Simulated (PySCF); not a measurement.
Starting geometry of a relaxation: PH3, start shape: trigonal planar.

```xyz
4

P      0.0000     0.0000     0.0000
H      1.3825     0.0000     0.0000
H     -0.6913     1.1973     0.0000
H     -0.6913    -1.1973     0.0000
```
Charge 0, spin multiplicity 1.

Calculation: B3LYP-D3(BJ)/def2-SVP, restricted, density fitting in PySCF 2.14.0.

After 3 energy evaluations the energy has fallen by 0.15 kJ/mol and the intended bonds are there, in a shape that is trigonal planar. The end point (D3h): first-order saddle, 1111i cm⁻¹. The lowest imaginary mode moves mainly H2, H3, H4. The symmetry of the start probably held the run here.
Followed downhill from there, the structure relaxes by a further 150.9 kJ/mol and now the bonds are those of the previous point, in a shape that is pyramidal, angles summing to 279° (now against before: H–P 1.43 against 1.39 Å; sorted bond angles differing by up to 27°). The end point (C3v): minimum.

Final distances P1–H2 1.430 Å, P1–H3 1.430 Å, P1–H4 1.430 Å; angles at P1 93, 93, 93°.

Bonds are judged by distance (1.2 times the sum of covalent radii, 1.32 for bridging hydrogen, 1.5 where pieces are held stiffly; atoms across a flat four-ring of two O, N, S or halogen bridges, and doubly bridged s-block atoms, are not joined).

The first run, with all its tests and follow-up energies, took roughly 28 core-seconds.
